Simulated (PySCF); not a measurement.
**Structure elucidation problem**

Molecular formula: C3H4FNO. Simulated spectra:

¹H NMR (400 MHz, computed): δ 6.07 (m, 1H), 5.79 (br, 1H), 5.46 (m, 1H), 4.69 (br, 1H).

¹³C{¹H} NMR (computed): δ 167.0 (C), 161.4 (C), 107.6 (CH2).

[PySCF: PBE0/pcSseg-1 with gauge-including orbitals; geometry from GFN2-xTB; non-relativistic; a single conformation; gas phase]

Shifts are taken against calculated references (same method and geometry level): TMS for ¹H (σref 31.72), ¹³C (σref 186.93).

Question: Propose a structure and justify it.

Answer: 
The formula gives 2 degrees of unsaturation (no ring in the answer). 3 carbon signals for 3 carbons: no two carbons are equivalent. Carbon types of the structure: 2 × C, 1 × CH2, leaving 2 H on heteroatoms. δC 167.0: α carbon of a C=C–C=O unit. δC 161.4: amide carbonyl carbon; lone-pair donation from the attached heteroatom keeps it upfield of a ketone carbonyl. δC 107.6: β carbon of a C=C–C=O unit. δH 6.07, 5.46: hydrogen on a β carbon of a C=C–C=O unit; olefinic region. δH 5.79, 4.69: hydrogen on an amide-type nitrogen; exchangeable, gas-phase position.

Structure: `C=C(F)C(N)=O`.

The data come from this structure; uniqueness wasn't tested.

The OH or NH signal is concentration- and solvent-dependent in practice; the value given is the gas-phase one. Rotation about the amide-type C–N bond is slow at room temperature, so the two groups on nitrogen are listed apart. Splittings by ¹⁹F in the carbon and heteronuclear signals aren't shown, as no couplings were computed. Shifts are as computed. Against solution values, carbons near 30 ppm lie about +3 ppm off and those near 130 ppm about +5 ppm (rms about the fit 2.1 ppm; single classes can miss by 10 ppm). Of 1328 compounds with measured shifts, 309 miss one by over three times the rms of a fit or turn the order of signals round; such compounds aren't used in these exercises. Signals without a measured value on file couldn't be tested in this way; 1H shifts scatter by 0.2 ppm about their fit, and single ones miss by 0.5 ppm. The C=O carbon of an acid or of an amide with N–H lies up to 10 ppm further downfield in solution, through hydrogen bonding that the calculation lacks. No couplings were computed; multiplicities are counted from neighbouring protons, with m where these are inequivalent, close in shift, in a saturated or five-membered ring or joined by F or P, and br s for small geminal =CH2 splittings.

Timing: the PBE0/pcSseg-1 NMR shielding run behind this (10 atoms in its input) took 12 s of wall time on one thread of Arm Neoverse V1, with a peak memory of 0.53 GiB. The host was shared with other jobs.
